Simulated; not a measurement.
Bonds to the group Y in adamantane-like cage (HSi)3(YSi)O6. Gas-phase values, no solvent. Each species was relaxed from one start; no search for lower structures was made at this level. Strings in code marks are SMILES.

Quantity: electronic energy of homolysis of the metal–ligand bond (relaxed doublet parts, no counterpoise, zero-point or spin–orbit term), in eV. In def2-SVP and cc-pVDZ the basis set superposition error makes bonds too strong.

A: cyclopentyl: adamantane-like cage (HSi)3(cyclopentylSi)O6
B: 2,2,2-trifluoroethyl: adamantane-like cage (HSi)3(2,2,2-trifluoroethylSi)O6
C: isopropyl: adamantane-like cage (HSi)3(isopropylSi)O6

### Question
Rank these by electronic energy of homolysis of the metal–ligand bond (relaxed doublet parts, no counterpoise, zero-point or spin–orbit term) (lowest first), as CAM-B3LYP-D3(BJ)/def2-SVP // B3LYP-D3(BJ)/def2-SVP gives it.

### Answer
A (4.17 eV), C (4.20 eV), B (4.48 eV)
